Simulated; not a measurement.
Atom: phosphorus atom, P, net charge 0, quartet state.

Basis-set convergence of Hartree-Fock and CCSD correlation energies (hartree) with the program. Cores are frozen in the correlated levels unless marked. UHF or UKS for open shells. Spin-orbit coupling is left out. Non-relativistic.

```csv
basis,functions,E(HF),"E(corr, CCSD)"
def2-SVP,18,-340.59744,-0.07846
def2-TZVPP,42,-340.70986,-0.10113
def2-QZVPP,70,-340.71904,-0.10539
```

Extrapolating the two largest sets (X = 3 and 4) as X^-3: E(corr) = (64·(-0.10539) - 27·(-0.10113))/37 = -0.1085 Eh, an estimate of the basis-set limit. The largest set recovers 97.1 % of it, the smallest 72.3 %.
